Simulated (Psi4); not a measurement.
# [CF2]+ (SMILES F[C+]F), step by step

We compute a structure relaxation (doublet [CF2]+, UCAM-B3LYP/def2-SVPD), then the energy (singlet CF2, CAM-B3LYP/def2-SVPD), then a geometry optimisation (singlet CF2, CAM-B3LYP/def2-SVPD) of CF2. 

The calculation is run with Psi4 1.11.

## 1. Starting point

The species is [CF2]+ (3 atoms), meant as a doublet with charge +1. As SMILES, `F[C+]F`. The shape is that of a PBE0-D4/def2-TZVP optimisation. The run starts from this shape.

Bond lengths: F1–C2 1.214 Å, C2–F3 1.214 Å. Angles: F1–C2–F3 124.6°.

## 2. A structure relaxation at UCAM-B3LYP/def2-SVPD (density fitting) (run 1)

calc.dat

```
memory 1600 MB

molecule geom {
  1 2
  F      0.379110     0.972980     0.316190
  C      0.275710    -0.221360     0.127270
  F     -0.654830    -0.751620    -0.443470
  symmetry c1
}

set globals {
  basis     def2-SVPD
  reference uks
}

optimize("cam-b3lyp")
```

Run with:

```console
$ psi4 -n 1 calc.dat calc.out
```

calc.out:

```text
[...]
  Running in c1 symmetry.
[...]
  Nuclear repulsion =   67.033256693421976
[...]
  Multiplicity = 2
[...]
  Nalpha       = 12
  Nbeta        = 11
[...]
    Number of basis functions: 66
[...]
   @DF-UKS iter   1:  -236.99692251544312    3.86474e-01   5.21487e-03 DIIS/ADIIS
[...]
   @DF-UKS iter   6:  -237.04982235060231   -2.27374e-12   5.78100e-09 DIIS
[...]
   @S^2 Observed:                7.525314259E-01
[...]
    Orbital Energies [Eh]
    ---------------------
    Alpha Occupied:
       1A    -25.244295     2A    -25.244206     3A    -10.913789
       4A     -1.817016     5A     -1.756579     6A     -1.148444
       7A     -1.084096     8A     -1.037804     9A     -1.028647
      10A     -0.928461    11A     -0.922352    12A     -0.762712
    Alpha Virtual:
      13A     -0.389943    14A     -0.162444    15A     -0.089407
      16A     -0.078154    17A     -0.073501    18A     -0.045512
      19A     -0.005661    20A     -0.004091    21A      0.004904
      22A      0.042901    23A      0.044282    24A      0.070993
      25A      0.130054    26A      0.145696    27A      0.197068
[...]
  @DF-UKS Final Energy:  -237.04982235060231
   => Energetics <=
    Nuclear Repulsion Energy =             66.9755947642824765
    One-Electron Energy =                -451.9503911686273909
    Two-Electron Energy =                 167.1533498341376571
    DFT Exchange-Correlation Energy =     -19.2283757803950230
    Empirical Dispersion Energy =           0.0000000000000000
    VV10 Nonlocal Energy =                  0.0000000000000000
    Total Energy =                       -237.0498223506023123
[...]
 Multipole Moments:
 ------------------------------------------------------------------------------------
     Multipole            Electronic (a.u.)      Nuclear  (a.u.)        Total (a.u.)
 ------------------------------------------------------------------------------------
 L = 1.  Multiply by 2.5417464519 to convert [e a0] to [Debye]
 Dipole X            :          0.1461380            0.2063082            0.3524462
 Dipole Y            :         -0.1072921           -0.1514681           -0.2587602
 Dipole Z            :         -0.0000000           -0.0000000           -0.0000000
 Magnitude           :                                                    0.4372358
[...]
  -Total Gradient:
     Atom            X                  Y                   Z
    ------   -----------------  -----------------  -----------------
       1        0.000047822186    -0.000018577364     0.000000000000
       2        0.000027144361    -0.000020285609     0.000000000000
       3        0.000032338016    -0.000039918392     0.000000000000
[...]
    Final optimized geometry and variables:
    Molecular point group: c1
    Full point group: Cs
    Geometry (in Angstrom), charge = 1, multiplicity = 2:
    F            0.527040360713     0.947079486633    -0.000000000000
    C            0.346240242920    -0.254203938602    -0.000000000000
    F           -0.745736789010    -0.786516136278     0.000000000000
    Psi4 run time: 0:00:07.42
[...]
```

On the terminal:

```text
Optimizer: Optimization complete!
```

It took 8.4 s on 1 thread of Intel Xeon 6975P-C (Granite Rapids), shared host; peak memory 0.37 GiB.

Step by step:

```csv
step,energy from the first frame kept (eV),largest force (eV/Å)
0,0.0000,0.0994
1,-0.0001,0.0202
2,-0.0001,0.0026
```

After the run. Bond lengths: F1–C2 1.215 Å, C2–F3 1.215 Å. Angles: F1–C2–F3 124.5°.

## 3. Singlet neutral CF2: the energy at CAM-B3LYP/def2-SVPD (density fitting) (run 2)

cf2.xyz

```xyz
3
CF2
F      0.379121     0.973655     0.316271
C      0.276552    -0.222035     0.127659
F     -0.655373    -0.751869    -0.443796
```

job.py

```python
import psi4

psi4.set_memory('1600 MB')
psi4.set_num_threads(1)
psi4.set_output_file('cf2.out', False)

with open('cf2.xyz') as f:
    atoms = ''.join(f.readlines()[2:])
m = psi4.geometry('0 1\n' + atoms + 'symmetry c1')

psi4.set_options({
    'reference': 'rks',
})

e_tot = psi4.energy("cam-b3lyp/def2-SVPD", molecule=m)
print(f'cam-b3lyp/def2-SVPD energy: {e_tot:.10f} Eh')
```

Run with:

```console
$ python job.py
```

cf2.out:

```text
[...]
  Running in c1 symmetry.
[...]
  Nuclear repulsion =   66.975617414792950
[...]
  Multiplicity = 1
[...]
  Nalpha       = 12
  Nbeta        = 12
[...]
    Number of basis functions: 66
[...]
   @DF-RKS iter   1:  -237.39896300866451   -1.98327e-02   4.37290e-03 DIIS/ADIIS
[...]
   @DF-RKS iter   7:  -237.43079073177762   -1.35474e-07   9.99121e-07 DIIS
[...]
    Orbital Energies [Eh]
    ---------------------
    Doubly Occupied:
       1A    -24.885106     2A    -24.885018     3A    -10.458144
       4A     -1.465894     5A     -1.405599     6A     -0.811738
       7A     -0.742748     8A     -0.687481     9A     -0.674422
      10A     -0.602257    11A     -0.587962    12A     -0.317269
[...]
  @DF-RKS Final Energy:  -237.43079073177762
   => Energetics <=
    Nuclear Repulsion Energy =             66.9756174147929499
    One-Electron Energy =                -460.3676465397342668
    Two-Electron Energy =                 175.4375487062675916
    DFT Exchange-Correlation Energy =     -19.4763103131039053
    Empirical Dispersion Energy =           0.0000000000000000
    VV10 Nonlocal Energy =                  0.0000000000000000
    Total Energy =                       -237.4307907317776198
[...]
 Multipole Moments:
 ------------------------------------------------------------------------------------
     Multipole            Electronic (a.u.)      Nuclear  (a.u.)        Total (a.u.)
 ------------------------------------------------------------------------------------
 L = 1.  Multiply by 2.5417464519 to convert [e a0] to [Debye]
 Dipole X            :         -0.6840533            0.2063081           -0.4777452
 Dipole Y            :          0.5022201           -0.1514680            0.3507521
 Dipole Z            :          0.0000000            0.0000000            0.0000000
 Magnitude           :                                                    0.5926782
[...]
```

On the terminal:

```text
cam-b3lyp/def2-SVPD energy: -237.4307907318 Eh
```

Run time: 2.1 s. Hardware: 1 thread of Intel Xeon 6975P-C (Granite Rapids), shared host; peak memory 0.33 GiB.

## 4. Singlet neutral CF2: a structure relaxation at CAM-B3LYP/def2-SVPD (density fitting) (run 3)

input.dat

```
memory 1600 mb

molecule system {
  0 1
  F      0.379121     0.973655     0.316271
  C      0.276552    -0.222035     0.127659
  F     -0.655373    -0.751869    -0.443796
  symmetry c1
}

set {
  basis def2-SVPD
  geom_maxiter 50
}

result, w = opt("cam-b3lyp", return_wfn=True)
print_variables()
```

Run with:

```console
$ psi4 input.dat output.dat -n 1
```

output.dat (excerpt; [...] marks lines left out):

```text
[...]
  Running in c1 symmetry.
[...]
  Nuclear repulsion =   66.975617414792950
[...]
  Multiplicity = 1
[...]
  Nalpha       = 12
  Nbeta        = 12
[...]
    Number of basis functions: 66
[...]
   @DF-RKS iter   1:  -237.39896300866451   -1.98327e-02   4.37290e-03 ADIIS/DIIS
[...]
   @DF-RKS iter   6:  -237.46763626452270   -3.80851e-12   5.71043e-09 DIIS
[...]
  @DF-RKS Final Energy:  -237.46763626452270
   => Energetics <=
    Nuclear Repulsion Energy =             65.0374760806231791
    One-Electron Energy =                -457.1160221211443968
    Two-Electron Energy =                 174.0289977953542007
    DFT Exchange-Correlation Energy =     -19.4180880193556540
    Empirical Dispersion Energy =           0.0000000000000000
    VV10 Nonlocal Energy =                  0.0000000000000000
    Total Energy =                       -237.4676362645226959
[...]
 Multipole Moments:
 ------------------------------------------------------------------------------------
     Multipole            Electronic (a.u.)      Nuclear  (a.u.)        Total (a.u.)
 ------------------------------------------------------------------------------------
 L = 1.  Multiply by 2.5417464519 to convert [e a0] to [Debye]
 Dipole X            :         -0.4911577            0.2884011           -0.2027566
 Dipole Y            :          0.3605996           -0.2117392            0.1488604
 Dipole Z            :         -0.0000000            0.0000000           -0.0000000
 Magnitude           :                                                    0.2515346
[...]
  -Total Gradient:
     Atom            X                  Y                   Z
    ------   -----------------  -----------------  -----------------
       1       -0.000110689150    -0.000102396407     0.000000000000
       2       -0.000224069244     0.000164491642    -0.000000000000
       3        0.000064557128     0.000136282083     0.000000000000
[...]
    Final optimized geometry and variables:
    Molecular point group: c1
    Full point group: Cs
    Geometry (in Angstrom), charge = 0, multiplicity = 1:
    F            0.454145336171     0.939002362664     0.000000000000
    C            0.484013972144    -0.355354916173     0.000000000000
    F           -0.759864065055    -0.714548814777    -0.000000000000
  Variable Map:
[...]
```

Standard output:

```text
Optimizer: Optimization complete!
```

Run time: 10 s. Hardware: 1 thread of Intel Xeon 6975P-C (Granite Rapids), shared host; peak memory 0.37 GiB.

The path in brief:

```
step  energy from the first frame kept (eV)  largest force (eV/Å)
   0                                 0.0000                9.7277
   1                                -0.7966                3.4987
   2                                -0.9926                0.8502
   3                                -1.0023                0.1170
   4                                -1.0026                0.0464
   5                                -1.0026                0.0143
```

After the run. Bond lengths: F1–C2 1.295 Å, C2–F3 1.295 Å. Angles: F1–C2–F3 104.8°.

## 5. Results

| quantity | value |
| --- | --- |
| run 1, UCAM-B3LYP/def2-SVPD: total energy at the end | -237.04982 Eh |
| run 1, UCAM-B3LYP/def2-SVPD: HOMO energy (highest over α and β) | -20.75 eV |
| run 1, UCAM-B3LYP/def2-SVPD: LUMO energy (lowest over α and β) | -12.18 eV |
| run 1, UCAM-B3LYP/def2-SVPD: ⟨S²⟩ | 0.753 |
| singlet neutral CF2, run 2: total energy | -237.43079 Eh |
| singlet neutral CF2, run 2: dipole moment | 1.51 D |
| singlet neutral CF2, run 2: HOMO energy | -8.63 eV |
| singlet neutral CF2, run 2: LUMO energy | -0.24 eV |
| singlet neutral CF2, run 2: HOMO–LUMO gap | 8.39 eV |
| singlet neutral CF2, run 3: total energy at the end | -237.46764 Eh |
| singlet neutral CF2, run 3: dipole moment | 0.64 D |
| singlet neutral CF2, run 3: HOMO energy | -10.43 eV |
| singlet neutral CF2, run 3: LUMO energy | -1.16 eV |
| singlet neutral CF2, run 3: HOMO–LUMO gap | 9.26 eV |
| adiabatic electron affinity (to the singlet neutral, no zero-point term) | 11.369 eV |

In words: The adiabatic electron affinity (to the singlet neutral, no zero-point term) is 11.37 eV (262 kcal/mol). The optimisation (run 1, UCAM-B3LYP/def2-SVPD) took 3 steps and changed the energy by -0.000 eV. The optimisation (singlet neutral CF2, run 3) took 6 steps and changed the energy by -1.003 eV.
